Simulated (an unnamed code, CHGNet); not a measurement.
## Cubic perovskite KNbO₃ (cubic high-temperature phase): equilibrium lattice constant a by level of theory

No measured value is used here.

```tsv
level (code)	value (Å)
CHGNet-r²SCAN	4.029
LDA (unnamed code)	3.954
BLYP (unnamed code)	4.061
PBE (unnamed code)	4.026
PBEsol (unnamed code)	3.986
RPBE (unnamed code)	4.058
PBE-D3(BJ) (unnamed code)	4.004
PBE-D4 (unnamed code)	4.010
r²SCAN-D4 (unnamed code)	3.990
r²SCAN+rVV10 (unnamed code)	3.987
HSE06 (unnamed code)	3.981
```

CHGNet-r²SCAN, LDA, BLYP, PBE, PBEsol, RPBE, PBE-D3(BJ), PBE-D4, r²SCAN-D4, r²SCAN+rVV10, HSE06: the relaxation could not lower the start's symmetry, so the cell can be a saddle point above a distorted one. Cutoffs and k meshes differ between the levels. The unnamed code's density-functional and Hartree–Fock values are scalar-relativistic unless marked +SOC, with PAW data made under PBE.

Machine-learned potentials (CHGNet-r²SCAN) are trained on DFT data: a solid inside that data is no test of them.

The unnamed code is a program for electronic structure.
